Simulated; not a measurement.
Nudged elastic band run: C₃H₄O₂

Input:

```yaml
crystal:
  periodic: [false, false, false]
  atoms:
    - { symbol: O, position_ang: [0.612011, -0.320947, 1.895931] }
    - { symbol: C, position_ang: [1.041316, -0.142292, 0.773833] }
    - { symbol: C, position_ang: [0.178687, -0.272921, -0.469701] }
    - { symbol: C, position_ang: [-1.163373, 0.443134, -0.325542] }
    - { symbol: O, position_ang: [-1.709058, 1.039281, -1.226584] }
    - { symbol: H, position_ang: [2.118237, 0.153179, 0.59277] }
    - { symbol: H, position_ang: [-0.069425, -1.355641, -0.568478] }
    - { symbol: H, position_ang: [0.688166, 0.046965, -1.399173] }
    - { symbol: H, position_ang: [-1.607961, 0.363143, 0.709844] }
basis:
  gaussian: { orbitals: def2-SVP }
hamiltonian:
  xc: pbe
  dispersion: d4
neb:
  order_check: false
  images: 5
  f_tol: 0.05
  max_iterations: 60
  final_atoms:
    - { symbol: O, position_ang: [0.91928821, 0.50358064, 1.72404247] }
    - { symbol: C, position_ang: [0.98749882, -0.28724389, 0.80451679] }
    - { symbol: C, position_ang: [0.24563226, -0.09298792, -0.50722749] }
    - { symbol: C, position_ang: [-1.21324968, 0.31154194, -0.2982457] }
    - { symbol: O, position_ang: [-2.12520119, -0.07124954, -0.99607867] }
    - { symbol: H, position_ang: [1.60260281, -1.23400871, 0.88262559] }
    - { symbol: H, position_ang: [0.31129047, -0.96406127, -1.1877781] }
    - { symbol: H, position_ang: [0.72614192, 0.77678792, -1.01400754] }
    - { symbol: H, position_ang: [-1.36540362, 1.01154183, 0.57505266] }
  initial_path:
    images:
      - { positions_ang: [[0.612011, -0.320947, 1.895931], [1.041316, -0.142292, 0.773833], [0.178687, -0.272921, -0.469701], [-1.163373, 0.443134, -0.325542], [-1.709058, 1.039281, -1.226584], [2.118237, 0.153179, 0.59277], [-0.069425, -1.355641, -0.568478], [0.688166, 0.046965, -1.399173], [-1.607961, 0.363143, 0.709844]] }
      - { positions_ang: [[0.58479244, -0.24126283, 1.89508112], [1.01588444, -0.17361251, 0.774282], [0.1746245, -0.23133966, -0.48634045], [-1.14469037, 0.43424826, -0.32691166], [-1.83944618, 0.76220783, -1.1793624], [2.08820351, -0.06699221, 0.61974142], [0.00215115, -1.2901454, -0.68285811], [0.72372549, 0.19799897, -1.33282923], [-1.51664498, 0.56279856, 0.70209729]] }
      - { positions_ang: [[0.55757388, -0.16157865, 1.89423125], [0.99045288, -0.20493303, 0.774731], [0.170562, -0.18975833, -0.50297989], [-1.12600775, 0.42536252, -0.32828132], [-1.96983435, 0.48513466, -1.13214079], [2.05817003, -0.28716343, 0.64671285], [0.07372729, -1.22464981, -0.79723821], [0.75928499, 0.34903295, -1.26648546], [-1.42532896, 0.76245411, 0.69435059]] }
      - { positions_ang: [[0.53035532, -0.08189448, 1.89338137], [0.96502131, -0.23625354, 0.77517999], [0.1664995, -0.14817699, -0.51961934], [-1.10732512, 0.41647678, -0.32965098], [-2.10022253, 0.20806149, -1.08491919], [2.02813654, -0.50733464, 0.67368427], [0.14530344, -1.15915421, -0.91161832], [0.79484448, 0.50006692, -1.20014169], [-1.33401294, 0.96210967, 0.68660388]] }
      - { positions_ang: [[0.65999961, 0.11326389, 1.83693507], [0.97251382, -0.25325033, 0.78495892], [0.19287709, -0.12978063, -0.51548872], [-1.14263331, 0.3814985, -0.31918255], [-2.10854875, 0.11495781, -1.05530568], [1.88629197, -0.74955933, 0.74333138], [0.20063245, -1.09412323, -1.00367158], [0.77194362, 0.59230726, -1.13809697], [-1.3444765, 0.97858706, 0.64942014]] }
      - { positions_ang: [[0.78964391, 0.30842227, 1.78048877], [0.98000632, -0.27024711, 0.79473785], [0.21925468, -0.11138428, -0.5113581], [-1.17794149, 0.34652022, -0.30871413], [-2.11687497, 0.02185414, -1.02569218], [1.74444739, -0.99178402, 0.81297848], [0.25596146, -1.02909225, -1.09572484], [0.74904277, 0.68454759, -1.07605226], [-1.35494006, 0.99506444, 0.6122364]] }
      - { positions_ang: [[0.91928821, 0.50358064, 1.72404247], [0.98749882, -0.28724389, 0.80451679], [0.24563226, -0.09298792, -0.50722749], [-1.21324968, 0.31154194, -0.2982457], [-2.12520119, -0.07124954, -0.99607867], [1.60260281, -1.23400871, 0.88262559], [0.31129047, -0.96406127, -1.1877781], [0.72614192, 0.77678792, -1.01400754], [-1.36540362, 1.01154183, 0.57505266]] }
```

Run as:

```bash
$ dft run input.yaml --threads 1 --pin off --max-ram 2048MiB --backend cpu --events-out ev --progress --plain --runs-dir out
```

Output, in part (warnings, iteration lines, the closing report on the highest movable image, with atoms numbered from 0):

```
NEB end point (image 0): max|allowed force component| = 9.859e-3 eV/Å (the criterion of neb.relax_end_points is 1.000e-2)
NEB end point (image 6): max|allowed force component| = 1.049e-2 eV/Å (the criterion of neb.relax_end_points is 1.000e-2)
NEB iter   1: max|band force component| = 6.611e0 eV/Å  barrier→ = 0.5502 eV  barrier← = 0.5502 eV  Δτ_max = 0.1501 Å  (197 SCF iters)
NEB iter   2: max|band force component| = 2.212e0 eV/Å  barrier→ = 0.2328 eV  barrier← = 0.2328 eV  Δτ_max = 0.1611 Å  (170 SCF iters)
NEB iter   3: max|band force component| = 1.811e0 eV/Å  barrier→ = 0.1665 eV  barrier← = 0.1665 eV  Δτ_max = 0.0881 Å  (183 SCF iters)
NEB iter   4: max|band force component| = 9.811e-1 eV/Å  barrier→ = 0.0486 eV  barrier← = 0.0486 eV  Δτ_max = 0.0213 Å  (150 SCF iters)
NEB iter   5: max|band force component| = 4.660e-1 eV/Å  barrier→ = 0.0371 eV  barrier← = 0.0371 eV  CI = image 3  Δτ_max = 0.0378 Å  (159 SCF iters)
NEB iter   6: max|band force component| = 1.541e-1 eV/Å  barrier→ = 0.0317 eV  barrier← = 0.0317 eV  CI = image 3  Δτ_max = 0.0201 Å  (157 SCF iters)
NEB iter   7: max|band force component| = 7.280e-2 eV/Å  barrier→ = 0.0315 eV  barrier← = 0.0315 eV  CI = image 3  Δτ_max = 0.0182 Å  (154 SCF iters)
NEB iter   8: max|band force component| = 3.962e-2 eV/Å  barrier→ = 0.0316 eV  barrier← = 0.0316 eV  CI = image 3  Δτ_max = 0.0000 Å  (299 SCF iters)
Total energy: -7255.74426180 eV, -266.6436835012 hartree
Atom 0 at     0.537768    -0.127741     1.919917 Å, force     0.012513     0.016441     0.005060 eV/Å
Atom 1 at     1.010397    -0.244744     0.807424 Å, force    -0.006654     0.005034    -0.007198 eV/Å
Atom 2 at     0.199660    -0.162725    -0.467774 Å, force    -0.013536    -0.002318    -0.002671 eV/Å
Atom 3 at    -1.204552     0.409779    -0.303531 Å, force    -0.002114    -0.004860     0.012118 eV/Å
Atom 4 at    -2.066690     0.309237    -1.150647 Å, force     0.002327     0.002125    -0.000364 eV/Å
Atom 5 at     2.117362    -0.434667     0.658474 Å, force    -0.002123    -0.019322     0.006288 eV/Å
Atom 6 at     0.124884    -1.179303    -0.917081 Å, force     0.012284     0.000539    -0.010520 eV/Å
Atom 7 at     0.752309     0.429795    -1.233221 Å, force    -0.000189     0.007134     0.005630 eV/Å
Atom 8 at    -1.382537     0.954269     0.669338 Å, force    -0.002507    -0.004773    -0.008342 eV/Å
Dipole moment:     0.497206    -0.049135    -0.209245 e Å
```

The forces met the threshold. A vibrational analysis at the climbing image gives one clearly imaginary mode, 87i cm⁻¹: a first-order saddle point.

Final band (atoms are numbered from 1 in the order of the input):

```json
{"image": "0", "path coordinate (Å)": "0.00", "energy (kcal/mol)": "0.0", "dihedral H6–C2–C3–H7 (°)": "112"}
{"image": "1", "path coordinate (Å)": "0.47", "energy (kcal/mol)": "0.2", "dihedral H6–C2–C3–H7 (°)": "95"}
{"image": "2", "path coordinate (Å)": "0.94", "energy (kcal/mol)": "0.6", "dihedral H6–C2–C3–H7 (°)": "80"}
{"image": "3", "path coordinate (Å)": "1.41", "energy (kcal/mol)": "0.7", "dihedral H6–C2–C3–H7 (°)": "71"}
{"image": "4", "path coordinate (Å)": "1.90", "energy (kcal/mol)": "0.4", "dihedral H6–C2–C3–H7 (°)": "50"}
{"image": "5", "path coordinate (Å)": "2.40", "energy (kcal/mol)": "0.1", "dihedral H6–C2–C3–H7 (°)": "28"}
{"image": "6", "path coordinate (Å)": "2.89", "energy (kcal/mol)": "0.0", "dihedral H6–C2–C3–H7 (°)": "6"}
```

The run took 98 s on 1 thread of Arm Neoverse V2, on a shared host, peak memory 0.11 GiB.
